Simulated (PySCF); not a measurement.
H2Si, SMILES [SiH2], triplet (an excited state: the ground state is a singlet), CAM-B3LYP/def2-SVP optimised geometry.

```
3

Si    -0.39    -0.65     0.00
H     -1.10     0.65     0.00
H      1.10    -0.65     0.00
```

Density from unrestricted CAM-B3LYP/def2-TZVP (PySCF) at that geometry.

Minimum of the electron density along straight lines between bonded atoms, close to the bond critical point (lines longer than 1.1 times the sum of covalent radii, or with two minima, are not listed):

```
bond    length / Å  ρ at the minimum / e bohr⁻³  ∇²ρ there / e bohr⁻⁵  position (fraction from the first atom)
------  ----------  ---------------------------  --------------------  ---------------------------------------
Si1–H2       1.490                        0.118                  0.13                                     0.50
Si1–H3       1.490                        0.118                  0.13                                     0.50
```
